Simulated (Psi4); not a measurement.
# C3N (cyanoethynyl radical): UHF/cc-pVQZ-DK (sfX2C, density fitting, sweep point 3), part 2 of 2

Psi4 1.11. Earlier steps stand in the parts before.

## Step 3: The quartet

File input.dat:

```
memory 1.6 GB

molecule {
  0 4
  C      1.68246096    -1.47555485     2.74267291
  C      0.59993135    -0.52526827     0.97978520
  C     -0.62714341     0.54934338    -1.02247411
  N     -1.65524891     1.45147974    -2.69998400
  units au
  symmetry c1
}

set basis cc-pVQZ-DK
set reference uhf
set puream true
set scf_type df
set maxiter 150
set relativistic x2c

e = energy('scf')
print_variables()
```

The run is started by

```console
$ psi4 -i input.dat -o output.dat -n 1
```

output.dat:

```text
Psi4 1.11 release

Relativistic analytic gradients are not implemented yet, re-routing to finite differences.

   => Loading Basis Set <=

    Name: CC-PVQZ-DK
    Role: ORBITAL
    Keyword: BASIS

         ---------------------------------------------------------
                                   SCF
                              UHF Reference
                        1 Threads,   1525 MiB Core
         ---------------------------------------------------------

  ==> Geometry <==

    Molecular point group: c1
    Full point group: C1

    Geometry (in Bohr), charge = 0, multiplicity = 4:

       Center              X                  Y                   Z               Mass
    ------------   -----------------  -----------------  -----------------  -----------------
         C            1.748768607050    -1.533699701952     2.850831615649    12.000000000000
         C            0.666238997050    -0.583413121952     1.087943905649    12.000000000000
         C           -0.560835762950     0.491198528048    -0.914315404351    12.000000000000
         N           -1.588941262950     1.393334888048    -2.591825294351    14.003074004430

  Running in c1 symmetry.

  Rotational constants: A = 1620911.72630  B =      0.16751  C =      0.16751 [cm^-1]
  Rotational constants: A = 48593711062.86378  B =   5021.90771  C =   5021.90725 [MHz]
  Nuclear repulsion =   71.393833710623980

  Charge       = 0
  Multiplicity = 4
  Electrons    = 25
  Nalpha       = 14
  Nbeta        = 11

  ==> Algorithm <==

  SCF Algorithm Type is DF.
  DIIS enabled.
  MOM disabled.
  Fractional occupation disabled.
  Guess Type is SAD.
  Energy threshold   = 1.00e-06
  Density threshold  = 1.00e-06
  Integral threshold = 1.00e-12

  ==> Primary Basis <==

  Basis Set: CC-PVQZ-DK
    Blend: CC-PVQZ-DK
    Number of shells: 60
    Number of basis functions: 220
    Number of Cartesian functions: 280
    Spherical Harmonics?: true
    Max angular momentum: 4

   => Loading Basis Set <=

    Name: (CC-PVQZ-DK AUX)
    Role: JKFIT
    Keyword: DF_BASIS_SCF

   => Loading Basis Set <=

    Name: (CC-PVQZ-DK AUX)
    Role: DECON
    Keyword: BASIS_RELATIVISTIC

  ==> Integral Setup <==

  DFHelper Memory: AOs need 0.117 GiB; user supplied 1.118 GiB.
  SCF_SUBTYPE=INCORE selected. In-core MEM_DF algorithm will be used.
  Using in-core AOs.

  ==> MemDFJK: Density-Fitted J/K Matrices <==

    J tasked:                   Yes
    K tasked:                   Yes
    wK tasked:                   No
    Memory [MiB]:              1144
    Algorithm:                 Core
    Schwarz Cutoff:           1E-12
    Mask sparsity (%):       2.4711
    Fitting Condition:        1E-10

   => Auxiliary Basis Set <=

  Basis Set: (CC-PVQZ-DK AUX)
    Blend: DEF2-UNIVERSAL-JKFIT
    Number of shells: 100
    Number of basis functions: 302
    Number of Cartesian functions: 360
    Spherical Harmonics?: true
    Max angular momentum: 4

 OEINTS: Using relativistic (X2C) overlap, kinetic, and potential integrals.
         ------------------------------------------------------------
         Spin-Free X2C Integrals at the One-Electron Level (SFX2C-1e)
         ------------------------------------------------------------

  ==> X2C Options <==

    Computational Basis: CC-PVQZ-DK
    X2C Basis: (CC-PVQZ-DK AUX)
    The X2C Hamiltonian will be computed in the X2C Basis

    Comparing only 220 out of 272 elements of H_Dirac

    The 1-norm of |H_X2C - H_Dirac| is: 52.024455008190

    WARNING: The X2C and Dirac Hamiltonians have substatially different eigenvalues!
             This is probably caused by the recontraction of the basis set.

  Minimum eigenvalue in the overlap matrix is 3.2838942498E-05.
  Reciprocal condition number of the overlap matrix is 5.0719054899E-06.
    Using symmetric orthogonalization.

  ==> Pre-Iterations <==

  SCF Guess: Superposition of Atomic Densities via on-the-fly atomic UHF (no occupation information).

   -------------------------
    Irrep   Nso     Nmo
   -------------------------
     A        220     220
   -------------------------
    Total     220     220
   -------------------------

  ==> Iterations <==

                           Total Energy        Delta E     RMS |[F,P]|

   @DF-UHF iter SAD:  -166.68334766974328   -1.66683e+02   0.00000e+00
   @DF-UHF iter   1:  -167.74466165319785   -1.06131e+00   1.95967e-03 ADIIS/DIIS
   @DF-UHF iter   2:  -167.81251596576226   -6.78543e-02   1.47171e-03 ADIIS/DIIS
   @DF-UHF iter   3:  -167.86754060534111   -5.50246e-02   3.72693e-04 ADIIS/DIIS
   @DF-UHF iter   4:  -167.87661181706235   -9.07121e-03   2.15693e-04 ADIIS/DIIS
   @DF-UHF iter   5:  -167.88127127876498   -4.65946e-03   1.45267e-04 ADIIS/DIIS
   @DF-UHF iter   6:  -167.88478279839188   -3.51152e-03   9.59120e-05 DIIS
   @DF-UHF iter   7:  -167.88686713894759   -2.08434e-03   5.80199e-05 DIIS
   @DF-UHF iter   8:  -167.88762206959356   -7.54931e-04   3.28256e-05 DIIS
   @DF-UHF iter   9:  -167.88789371124824   -2.71642e-04   1.74196e-05 DIIS
   @DF-UHF iter  10:  -167.88797458811240   -8.08769e-05   8.91706e-06 DIIS
   @DF-UHF iter  11:  -167.88799309859829   -1.85105e-05   6.05363e-06 DIIS
   @DF-UHF iter  12:  -167.88800242599609   -9.32740e-06   4.92808e-06 DIIS
   @DF-UHF iter  13:  -167.88801513895390   -1.27130e-05   3.35799e-06 DIIS
   @DF-UHF iter  14:  -167.88802302162725   -7.88267e-06   1.56159e-06 DIIS
   @DF-UHF iter  15:  -167.88802399845110   -9.76824e-07   1.03866e-06 DIIS
   @DF-UHF iter  16:  -167.88802424942710   -2.50976e-07   6.33465e-07 DIIS
  Energy and wave function converged.

  ==> Post-Iterations <==

   @Spin Contamination Metric:   2.028383546E-01
   @S^2 Expected:                3.750000000E+00
   @S^2 Observed:                3.952838355E+00
   @S   Expected:                1.500000000E+00
   @S   Observed:                1.500000000E+00

    Orbital Energies [Eh]
    ---------------------

    Alpha Occupied:

       1A    -15.606353     2A    -11.366153     3A    -11.335575
       4A    -11.296445     5A     -1.270613     6A     -1.185765
       7A     -0.933455     8A     -0.690948     9A     -0.659568
      10A     -0.599812    11A     -0.562622    12A     -0.555541
      13A     -0.476098    14A     -0.301403

    Alpha Virtual:

      15A      0.064114    16A      0.147607    17A      0.172511
      18A      0.224932    19A      0.234673    20A      0.251759
      21A      0.300933    22A      0.323946    23A      0.326196
      24A      0.357089    25A      0.362257    26A      0.396608
      27A      0.415660    28A      0.443383    29A      0.482899
      30A      0.483996    31A      0.507717    32A      0.603215
      33A      0.603901    34A      0.616509    35A      0.617144
      36A      0.624335    37A      0.677422    38A      0.709770
      39A      0.767947    40A      0.785583    41A      0.807899
      42A      0.842319    43A      0.843042    44A      0.986467
      45A      1.045924    46A      1.066004    47A      1.125077
      48A      1.170888    49A      1.171271    50A      1.187803
      51A      1.209784    52A      1.243338    53A      1.310674
      54A      1.350862    55A      1.364082    56A      1.395047
      57A      1.409714    58A      1.479915    59A      1.628332
      60A      1.665600    61A      1.675876    62A      1.678931
      63A      1.679095    64A      1.800303    65A      1.809415
      66A      1.815597    67A      1.826035    68A      1.827209
      69A      1.869437    70A      1.869444    71A      1.884095
      72A      1.884437    73A      1.951396    74A      2.043955
      75A      2.044141    76A      2.061386    77A      2.074433
      78A      2.117235    79A      2.171656    80A      2.183395
      81A      2.186255    82A      2.188524    83A      2.196180
      84A      2.196508    85A      2.262834    86A      2.388326
      87A      2.404599    88A      2.502836    89A      2.514069
      90A      2.515087    91A      2.702871    92A      2.728477
      93A      2.738012    94A      2.749779    95A      2.804066
      96A      2.821762    97A      2.842680    98A      2.842762
      99A      3.053098   100A      3.053151   101A      3.154399
     102A      3.238202   103A      3.238267   104A      3.402263
     105A      3.414081   106A      3.422589   107A      3.557681
     108A      3.570518   109A      3.584979   110A      3.699877
     111A      3.834431   112A      3.834592   113A      3.919013
     114A      4.018702   115A      4.031360   116A      4.547027
     117A      4.677317   118A      4.677320   119A      4.715162
     120A      4.723594   121A      4.863039   122A      4.863039
     123A      4.866173   124A      5.084278   125A      5.084278
     126A      5.092128   127A      5.306295   128A      5.306295
     129A      5.314994   130A      5.314995   131A      5.363894
     132A      5.364091   133A      5.430945   134A      5.444489
     135A      5.453283   136A      5.524872   137A      5.538296
     138A      5.566697   139A      5.566856   140A      5.759652
     141A      5.773355   142A      5.775965   143A      5.915623
     144A      5.921541   145A      6.119462   146A      6.119509
     147A      6.122605   148A      6.122610   149A      6.141833
     150A      6.141886   151A      6.153349   152A      6.154018
     153A      6.154491   154A      6.163187   155A      6.200442
     156A      6.307660   157A      6.307666   158A      6.317008
     159A      6.317174   160A      6.364522   161A      6.372492
     162A      6.396882   163A      6.396917   164A      6.452593
     165A      6.452717   166A      6.605048   167A      6.750529
     168A      6.750597   169A      6.852344   170A      6.857585
     171A      7.020448   172A      7.138518   173A      7.186755
     174A      7.187264   175A      7.213593   176A      7.227440
     177A      7.254631   178A      7.254631   179A      7.461020
     180A      7.601737   181A      7.611916   182A      7.780434
     183A      7.780435   184A      7.882291   185A      7.969972
     186A      7.973409   187A      8.208723   188A      8.208968
     189A      8.346052   190A      8.647730   191A      8.706441
     192A      8.724721   193A      8.870494   194A      8.878385
     195A      8.924771   196A      8.924788   197A      8.963912
     198A      8.963973   199A      9.215766   200A      9.383844
     201A      9.447584   202A      9.448012   203A      9.582777
     204A      9.590786   205A     10.113250   206A     10.113300
     207A     10.281165   208A     10.358514   209A     10.368132
     210A     11.184812   211A     11.341401   212A     11.348433
     213A     12.631329   214A     12.847087   215A     12.851974
     216A     13.429379   217A     22.804297   218A     24.727807
     219A     25.986539   220A     32.916992

    Beta Occupied:

       1A    -15.587810     2A    -11.322462     3A    -11.305288
       4A    -11.301025     5A     -1.232861     6A     -1.057056
       7A     -0.872934     8A     -0.568404     9A     -0.562394
      10A     -0.486475    11A     -0.429531

    Beta Virtual:

      12A     -0.033533    13A     -0.006715    14A      0.116898
      15A      0.174671    16A      0.176261    17A      0.207784
      18A      0.244176    19A      0.253100    20A      0.299557
      21A      0.317570    22A      0.321214    23A      0.367133
      24A      0.398836    25A      0.424797    26A      0.429903
      27A      0.452380    28A      0.496360    29A      0.508634
      30A      0.509672    31A      0.524017    32A      0.621504
      33A      0.638179    34A      0.642247    35A      0.643038
      36A      0.647908    37A      0.710833    38A      0.742273
      39A      0.818272    40A      0.836342    41A      0.851732
      42A      0.869007    43A      0.869184    44A      1.007071
      45A      1.083513    46A      1.100207    47A      1.136746
      48A      1.189702    49A      1.189968    50A      1.212250
      51A      1.231411    52A      1.275825    53A      1.332182
      54A      1.365435    55A      1.376892    56A      1.438641
      57A      1.455632    58A      1.502577    59A      1.669473
      60A      1.693272    61A      1.697003    62A      1.699065
      63A      1.699139    64A      1.820319    65A      1.840949
      66A      1.869869    67A      1.870775    68A      1.886451
      69A      1.886452    70A      1.889604    71A      1.904494
      72A      1.904649    73A      1.966127    74A      2.079251
      75A      2.079318    76A      2.099809    77A      2.111344
      78A      2.155303    79A      2.206505    80A      2.206515
      81A      2.219662    82A      2.231057    83A      2.246251
      84A      2.246351    85A      2.317225    86A      2.420919
      87A      2.435706    88A      2.515305    89A      2.537722
      90A      2.538025    91A      2.729441    92A      2.756640
      93A      2.760986    94A      2.776832    95A      2.832190
      96A      2.848190    97A      2.859849    98A      2.859898
      99A      3.077968   100A      3.078096   101A      3.166514
     102A      3.268217   103A      3.268375   104A      3.419689
     105A      3.428362   106A      3.449703   107A      3.574875
     108A      3.611996   109A      3.624797   110A      3.724596
     111A      3.849279   112A      3.849348   113A      3.945746
     114A      4.034270   115A      4.044851   116A      4.563545
     117A      4.693794   118A      4.693822   119A      4.729299
     120A      4.742008   121A      4.876320   122A      4.879750
     123A      4.879750   124A      5.089736   125A      5.089736
     126A      5.104956   127A      5.322284   128A      5.322284
     129A      5.326071   130A      5.326072   131A      5.379547
     132A      5.379562   133A      5.446770   134A      5.456143
     135A      5.467282   136A      5.549088   137A      5.556201
     138A      5.579439   139A      5.579449   140A      5.778902
     141A      5.785933   142A      5.793738   143A      5.935683
     144A      5.941088   145A      6.120601   146A      6.120641
     147A      6.132651   148A      6.132654   149A      6.179013
     150A      6.179057   151A      6.202733   152A      6.205283
     153A      6.205896   154A      6.214390   155A      6.259053
     156A      6.307892   157A      6.307895   158A      6.337762
     159A      6.337867   160A      6.377390   161A      6.388162
     162A      6.421529   163A      6.421558   164A      6.466220
     165A      6.466304   166A      6.613632   167A      6.775613
     168A      6.775670   169A      6.868239   170A      6.873241
     171A      7.040210   172A      7.164258   173A      7.197235
     174A      7.197513   175A      7.225640   176A      7.237598
     177A      7.267208   178A      7.267208   179A      7.479368
     180A      7.637182   181A      7.647103   182A      7.788221
     183A      7.788222   184A      7.900372   185A      7.976290
     186A      7.983223   187A      8.220941   188A      8.221074
     189A      8.362722   190A      8.662956   191A      8.732421
     192A      8.748565   193A      8.879798   194A      8.887377
     195A      8.947350   196A      8.947366   197A      8.976863
     198A      8.976916   199A      9.222561   200A      9.394213
     201A      9.464801   202A      9.465196   203A      9.594428
     204A      9.600992   205A     10.129707   206A     10.129768
     207A     10.290965   208A     10.372598   209A     10.380597
     210A     11.194981   211A     11.351006   212A     11.357609
     213A     12.636827   214A     12.853018   215A     12.859289
     216A     13.432168   217A     22.833721   218A     24.735912
     219A     25.993073   220A     32.927830

    Final Occupation by Irrep:
              A
    DOCC [    11 ]
    SOCC [     3 ]
    NA   [    14 ]
    NB   [    11 ]

  @DF-UHF Final Energy:  -167.88802424942710

   => Energetics <=

    Nuclear Repulsion Energy =             71.3938337106239800
    One-Electron Energy =                -366.9970141417566083
    Two-Electron Energy =                 127.7151561817055097
    Total Energy =                       -167.8880242494271045

  UHF NO Occupations:
  HONO-2 :   12  A 1.0000000
  HONO-1 :   13  A 1.0000000
  HONO-0 :   14  A 1.0000000
  LUNO+0 :   15  A 0.0625019
  LUNO+1 :   16  A 0.0374103
  LUNO+2 :   17  A 0.0016058
  LUNO+3 :   18  A 0.0012316

Computation Completed

Properties will be evaluated at   0.000000,   0.000000,   0.000000 [a0]

Properties computed using the SCF density matrix

 Multipole Moments:

 ------------------------------------------------------------------------------------
     Multipole            Electronic (a.u.)      Nuclear  (a.u.)        Total (a.u.)
 ------------------------------------------------------------------------------------

 L = 1.  Multiply by 2.5417464519 to convert [e a0] to [Debye]
 Dipole X            :          0.6744360            0.0024422            0.6768782
 Dipole Y            :         -0.5917295           -0.0021416           -0.5938711
 Dipole Z            :          1.0998720            0.0039836            1.1038556
 Magnitude           :                                                    1.4245505

 ------------------------------------------------------------------------------------

	total time  =          5 seconds =       0.08 minutes

  Variable Map:
  ----------------------------------------------------------------------------
  "CURRENT ENERGY"           =>    -167.888024249427
  "CURRENT REFERENCE ENERGY" =>    -167.888024249427
  "DD SOLVATION ENERGY"      =>       0.000000000000
  "HF KINETIC ENERGY"        =>     168.426752293121
  "HF POTENTIAL ENERGY"      =>    -336.314776542548
  "HF TOTAL ENERGY"          =>    -167.888024249427
  "HF VIRIAL RATIO"          =>       1.996801410486
  "NUCLEAR REPULSION ENERGY" =>      71.393833710624
  "ONE-ELECTRON ENERGY"      =>    -366.997014141757
  "PCM POLARIZATION ENERGY"  =>       0.000000000000
  "PE ENERGY"                =>       0.000000000000
  "SCF ITERATION ENERGY"     =>    -167.888024249427
  "SCF ITERATIONS"           =>      16.000000000000
  "SCF TOTAL ENERGY"         =>    -167.888024249427
  "TWO-ELECTRON ENERGY"      =>     127.715156181706

  Array Variable Map:
  ----------------------------------------------------------------------------
  "CURRENT DIPOLE"           =>       0.676878174965 ... 1.103855633762 1 by 3
  "SCF DIPOLE"               =>       0.676878174965 ... 1.103855633762 1 by 3
  "SCF TOTAL ENERGIES"       =>    -166.683347669743 ... -167.888024249427 1 by 17

    Psi4 run time: 0:00:04.97
```

It took 6.3 s on 1 thread of AMD EPYC 7B13 (Zen 3), shared host; peak memory 0.34 GiB.

## Step 4: Summary of results

The summary covers parts 1 to 2.

At UHF/cc-pVQZ-DK (sfX2C, density fitting, sweep point 3):

```
                                        quantity          value
                           doublet: total energy  -168.02451 Eh
                          doublet: dipole moment         3.04 D
     doublet: HOMO energy (highest over α and β)      -12.45 eV
      doublet: LUMO energy (lowest over α and β)       -0.21 eV
                                   doublet: ⟨S²⟩          1.547
                           quartet: total energy  -167.88802 Eh
                          quartet: dipole moment         3.62 D
     quartet: HOMO energy (highest over α and β)       -8.20 eV
      quartet: LUMO energy (lowest over α and β)       -0.91 eV
                                   quartet: ⟨S²⟩          3.953
vertical energy of the quartet above the doublet       3.714 eV
```

**Reading.** At this shape the quartet lies 3.71 eV (358 kJ/mol) above the doublet. ⟨S²⟩ (doublet) is 1.55 where a pure doublet has 0.75: the reference is spin-contaminated. ⟨S²⟩ (quartet) is 3.95 where a pure quartet has 3.75: the reference is spin-contaminated.
